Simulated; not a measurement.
Species: C₂HF₄, charge 0, multiplicity 2. It need not be the lowest isomer of its formula. SMILES: F[CH]C(F)(F)F
Structure (B3LYP-D3(BJ)/def2-TZVP minimum search):
```xyz
7

C      1.1191    -0.2845    -0.1813
F      1.8395     0.6506     0.4251
C     -0.3560    -0.1368    -0.0747
F     -0.7647    -0.0696     1.2037
F     -0.8125     0.9814    -0.6869
F     -0.9480    -1.1915    -0.6604
H      1.5929    -0.8100    -0.9974
```
Charge 0, spin multiplicity 2.


Quantity: enthalpy of formation at 298 K (from the atomisation energy, B3LYP-D3(BJ)/def2-TZVP harmonic zero-point and thermal terms from the program, and the atoms' enthalpies of formation in the G2/97 table; no spin-orbit terms, and no core term in the frozen-core levels), in kcal/mol. Correlated levels leave the core frozen unless marked. UHF or UKS for open shells. Spin-orbit coupling is left out. No relativistic terms. The coupled-cluster limit lacks core correlation, which all-electron functionals hold. CBS marks a two-point X^-3 extrapolation of the correlation energy; Hartree-Fock from the larger set. [CCSD(T)-MP2]/basis is that difference in the basis named.

```json
[
 {"level": "PBE-D3(BJ)/def2-TZVPD", "program": "unnamed code + dftd3", "enthalpy of formation at 298 K (kcal/mol)": "-206.7"}
]
```

Question: What does RI-MP2/CBS(cc-pVTZ,cc-pVQZ)+[CCSD(T)-MP2]/cc-pVTZ give?

Answer: -167.4 kcal/mol
